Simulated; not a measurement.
A run for the program: R-B3LYP/def2-TZVPPD on H2S (SMILES S) with ghost functions, monomers drawn apart or pushed together. Files ending in .json are basis or fitting sets from the Basis Set Exchange.

Input:
```yaml
crystal:
  periodic: [false, false, false]
  atoms:
    - {symbol: S, position_ang: [0.50697014, -0.18187352, -0.86164302]}
    - {symbol: H, position_ang: [0.38928504, 0.06576997, 0.45635031]}
    - {symbol: H, position_ang: [0.82500026, 1.09216337, -1.13977519]}
basis:
  gaussian:
    orbitals: def2-TZVPPD.json
    ghost_atoms:
      - {symbol: C, position_ang: [-0.16867104, 0.58977263, 5.06205579]}
      - {symbol: C, position_ang: [0.03101136, 0.50424191, 3.62481669]}
      - {symbol: N, position_ang: [0.18845815, 0.43596316, 2.48921070]}
      - {symbol: H, position_ang: [0.73985924, 0.94935739, 5.54551287]}
      - {symbol: H, position_ang: [-0.98371332, 1.27812085, 5.28635430]}
      - {symbol: H, position_ang: [-0.41654836, -0.39278381, 5.46403114]}
hamiltonian:
  xc: {name: B3LYP}
scf: {lower_state_search: off}
```

Output:

```
WARN dft: RAYON_NUM_THREADS=1 ignored (pool sized by the plan → 1); use --threads N
Functional definition: B3LYP
these checks for a lower state are left out or cut short: stability, starts, cluster_reference, orbital_swaps, neighbouring_geometries, increment
integrals: 0.14 GiB planned
1107 factors; their error is unknown
mean field: 1.20 GiB planned
mean field evaluation 1: about -10868.4349 eV, gradient 1.4e1 eV
mean field evaluation 2: about -10868.5318 eV, gradient 1.4e1 eV
mean field evaluation 4: about -10868.9714 eV, gradient 4.5e-1 eV
mean field evaluation 8: about -10868.9909 eV, gradient 2.7e-3 eV
mean field -10868.99092311 eV, -399.4280491576 hartree, gradient 7.6e-6 eV, S^2 0.000000; 0 other end points of the search recorded, 0 dependent functions left out
reference -10868.99114125 eV, -399.4280571740 hartree; 9, 9 occupied and 238, 238 virtual orbitals, 1107 factors
Total energy: -10868.99114125 eV, -399.4280571740 hartree
Checks for a lower state left out: stability, starts, cluster_reference, orbital_swaps, neighbouring_geometries, increment
```

The calculation finished and met its thresholds.

Cost: very roughly 2.7 core-seconds.
